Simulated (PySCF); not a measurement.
**One shape, several levels: [SiH5]− (SMILES [H][Si-]([H])([H])([H])[H])**

Wanted: a comparison of 6 runs (B3LYP/STO-3G, UMP2/STO-3G, BCCD(T)/STO-3G, CCSDT(Q)/STO-3G, NEVPT2(2,2)/STO-3G, FCI/STO-3G) of [SiH5]−. Input form: a Python script.

The results are computed with PySCF 2.14.0.

4 further runs of the same task are left out: 4 set aside as unsound or not needed.

## Step 1: The molecule

[SiH5]− has 6 atoms, charge -1, and is taken as a singlet. SMILES: `[H][Si-]([H])([H])([H])[H]`. The Si1–H4 distance was set to 2.684 Å, away from the relaxed value. At this shape a bond of the SMILES string is far longer than usual.

Bond lengths: Si1–H2 1.639 Å, Si1–H3 1.644 Å, Si1–H5 1.491 Å, Si1–H6 1.491 Å. Angles: H2–Si1–H3 179.9°, H2–Si1–H5 90.0°, H2–Si1–H6 90.1°, H3–Si1–H5 90.0°, H3–Si1–H6 90.0°, H5–Si1–H6 120.0°.

## Step 2: The energy at B3LYP/STO-3G (run 1)

Input file run.py:

```python
from pyscf import gto, dft

molecule = gto.Mole()
molecule.atom = '''
Si    -2.254252    -0.017132    -0.024026
H     -2.291386    -0.032288     3.072177
H     -2.212622    -0.002714    -3.130566
H      2.816882     0.022393     0.036283
H     -3.685361     2.410920    -0.031755
H     -3.642237    -2.469014    -0.056132
'''
molecule.unit = 'bohr'
molecule.max_memory = 1860
molecule.verbose = 3
molecule.basis = 'sto-3g'
molecule.charge = -1
molecule.build()

ks = dft.RKS(molecule)
ks.xc = 'b3lyp'
ks.grids.level = 5
ks.conv_tol = 1e-10
ks.kernel()
if not ks.converged:
    ks = ks.newton().run(ks.mo_coeff, ks.mo_occ)

e_final = ks.e_tot
print('E = %.10f Eh' % e_final)
```

Launch:

```bash
OMP_NUM_THREADS=1 python run.py
```

Standard output:

```text
converged SCF energy = -288.772166215587
E = -288.7721662156 Eh
```

Wall time 2.6 s (1 thread of Arm Neoverse V1, shared host); peak memory 0.18 GiB.

## Step 3: A single-point energy at UMP2/STO-3G (run 2)

Input file input.py:

```python
from pyscf import gto, scf, mp

mol = gto.Mole()
mol.atom = '''
Si    -1.192899    -0.009066    -0.012714
H     -1.212549    -0.017086     1.625726
H     -1.170869    -0.001436    -1.656624
H      1.490630     0.011850     0.019200
H     -1.950209     1.275804    -0.016804
H     -1.927389    -1.306546    -0.029704
'''
mol.charge = -1
mol.max_memory = 1860
mol.basis = 'sto-3g'
mol.verbose = 4
mol.build()

calc0 = scf.UHF(mol)
calc0.conv_tol = 1e-10
calc0.kernel()
if not calc0.converged:
    calc0 = calc0.newton().run(calc0.mo_coeff, calc0.mo_occ)
for _ in range(3):
    mo, _, stable, _ = calc0.stability(return_status=True)
    if stable:
        break
    calc0.kernel(calc0.make_rdm1(mo, calc0.mo_occ))

pt = mp.MP2(calc0, frozen=5).run()
e_tot = pt.e_tot
print(f'total energy: {e_tot:.8f} hartree')
```

Launch:

```bash
OMP_NUM_THREADS=1 python input.py
```

Standard output:

```text
PySCF version 2.14.0

[... 94 lines left out ...]
converged SCF energy = -288.02741991075  <S^2> = 1.9994673e-11  2S+1 = 1
[... 60 lines left out ...]
converged SCF energy = -288.067389092846  <S^2> = 0.81335438  2S+1 = 2.0623815
[... 3 lines left out ...]
******** <class 'pyscf.mp.ump2.UMP2'> ********
nocc = (np.int64(5), np.int64(5)), nmo = (9, 9)
frozen orbitals 5
E(UMP2) = -288.110764261419  E_corr = -0.0433751685732822
E(SCS-UMP2) = -288.118271498531  E_corr = -0.0508824056849549
E_corr(same-spin) = -0.00134745761882737
E_corr(oppo-spin) = -0.0420277109544548
total energy: -288.11076426 hartree
```

It took 0.84 s on 1 thread of Arm Neoverse V1, shared host; peak memory 0.12 GiB.

## Step 4: A single-point energy at BCCD(T)/STO-3G (run 3)

Input file input.py:

```python
from pyscf import gto, cc
from pyscf.cc.bccd import bccd_kernel_

mol = gto.M(
    atom='''
Si  -1.192899  -0.009066  -0.012714
H   -1.212549  -0.017086   1.625726
H   -1.170869  -0.001436  -1.656624
H    1.490630   0.011850   0.019200
H   -1.950209   1.275804  -0.016804
H   -1.927389  -1.306546  -0.029704
''',
    max_memory=1860,
    verbose=4,
    charge=-1,
    basis='sto-3g',
)

mf = mol.RHF()
mf.conv_tol = 1e-10
mf.kernel()
if not mf.converged:
    mf = mf.newton().run(mf.mo_coeff, mf.mo_occ)

mycc = cc.CCSD(mf, frozen=5).run()
mycc = bccd_kernel_(mycc, diis=True)
e_t = mycc.ccsd_t()
e_final = mycc.e_tot + e_t
print('E = %.10f Eh' % e_final)
```

Launch:

```bash
OMP_NUM_THREADS=1 python input.py
```

Standard output:

```text
PySCF version 2.14.0

[... 56 lines left out ...]
converged SCF energy = -288.027419910751
[... 12 lines left out ...]
Init t2, MP2 energy = -288.106796455748  E_corr(MP2) -0.0793765449976721
[... 12 lines left out ...]
CCSD converged
[... 27 lines left out ...]
CCSD converged
[... 26 lines left out ...]
CCSD converged
[... 23 lines left out ...]
CCSD converged
[... 3 lines left out ...]
******** <class 'pyscf.cc.ccsd.CCSD'> ********
CC2 = 0
CCSD nocc = 5, nmo = 9
frozen orbitals 5
max_cycle = 50
direct = 0
conv_tol = 1e-07
conv_tol_normt = 1e-05
diis_space = 6
diis_start_cycle = 0
diis_start_energy_diff = 1e+09
Init E_corr(CCSD) = -0.135946929609568
cycle = 1  E_corr(CCSD) = -0.135949351771928  dE = -2.42216236e-06  norm(t1,t2) = 6.92698e-05
cycle = 2  E_corr(CCSD) = -0.135949200957676  dE = 1.50814253e-07  norm(t1,t2) = 1.17607e-05
cycle = 3  E_corr(CCSD) = -0.135948458987977  dE = 7.41969699e-07  norm(t1,t2) = 5.31566e-06
cycle = 4  E_corr(CCSD) = -0.135948491174448  dE = -3.21864709e-08  norm(t1,t2) = 2.31382e-06
CCSD converged
E(CCSD) = -288.1489008746868  E_corr = -0.1359484911744475
BCC iter:    3  E:    -288.148900874687  dE:    3.535e-07  |t1|:    2.745e-06
CCSD(T) correction = -0.00272543690987375
E = -288.1516263116 Eh
```

Run time: 1.1 s. Hardware: 1 thread of Arm Neoverse V1, shared host; peak memory 0.12 GiB.

Runs 4 to 5 aren't shown in full; the table further down has their settings and results.

## Step 5: A single-point energy at FCI/STO-3G (run 6)

Input file run.py:

```python
from pyscf import gto, scf, mcscf
from pyscf import fci

mol = gto.M(
    atom='''
Si      -1.192899      -0.009066      -0.012714
H       -1.212549      -0.017086       1.625726
H       -1.170869      -0.001436      -1.656624
H        1.490630       0.011850       0.019200
H       -1.950209       1.275804      -0.016804
H       -1.927389      -1.306546      -0.029704
''',
    basis='sto-3g',
    max_memory=1860,
    verbose=3,
    charge=-1,
)

calc0 = scf.RHF(mol)
calc0.conv_tol = 1e-10
calc0.kernel()
if not calc0.converged:
    calc0 = calc0.newton().run(calc0.mo_coeff, calc0.mo_occ)

cas = mcscf.CASCI(calc0, calc0.mo_coeff.shape[-1] - 5, (mol.nelec[0] - 5, mol.nelec[1] - 5))  # full CI above the frozen core
cas.fcisolver = fci.direct_spin0.FCI(mol)  # even spin states alone
cas.kernel()
print('<S^2> = %.4f' % cas.fcisolver.spin_square(cas.ci, cas.ncas, cas.nelecas)[0])
e_final = cas.e_tot
print('E(%s) = %.9f' % ('FCI', e_final))
```

Launch:

```bash
OMP_NUM_THREADS=1 python run.py
```

Standard output:

```text
converged SCF energy = -288.027419910751
CASCI E = -288.151814308537  E(CI) = -14.3060867597247  S^2 = 0.0000000
<S^2> = 0.0000
E(FCI) = -288.151814309
```

Wall time 0.89 s (1 thread of Arm Neoverse V1, shared host); peak memory 0.12 GiB.

## Step 6: All runs side by side

```
run               level  integration grid  frozen core orbitals  energy (Eh)  HOMO energy (eV)  LUMO energy (eV)  HOMO–LUMO gap (eV)  wall time
  1        B3LYP/STO-3G                 5                     –  -288.772166              5.19              8.94                3.74      2.6 s
  2         UMP2/STO-3G                 –                     5  -288.110764              3.56             13.74               10.17     0.84 s
  3      BCCD(T)/STO-3G                 –                     5  -288.151626                 –                 –                   –      1.1 s
  4     CCSDT(Q)/STO-3G                 –                     5  -288.151849              3.14             12.39                9.25        1 s
  5  NEVPT2(2,2)/STO-3G                 –                     –  -288.130913              3.14             12.39                9.25     0.85 s
  6          FCI/STO-3G                 –                     5  -288.151814              3.14             12.39                9.25     0.89 s
```

## Step 7: Outcome

| quantity | value |
| --- | --- |
| run 6: total energy | -288.15181 Eh |
| run 6: HOMO energy (Hartree–Fock orbitals) | 3.14 eV |
| run 6: LUMO energy (Hartree–Fock orbitals) | 12.39 eV |
| run 6: HOMO–LUMO gap (to an unbound level, set by the basis) | 9.25 eV |
| run 6: correlation energy (5 core orbitals frozen) | -124.4 mEh |

**Reading.** Against full CI in this basis: UMP2 +41.1 mEh; BCCD(T) +0.2 mEh; CCSDT(Q) -0.0 mEh. In runs 1, 2, 4, 5, 6 the HOMO lies above zero, so the outermost electron may be held by the basis alone. In runs 1, 2, 3, 4, 5, 6 the basis is minimal, so the values are rough. Spin contamination of the reference: run 2 ⟨S²⟩ = 0.81. Where it is this large, the reference is a mixture of spin states, and values that rest on it are in doubt. All runs together took 7.3 s, the longest 2.6 s.
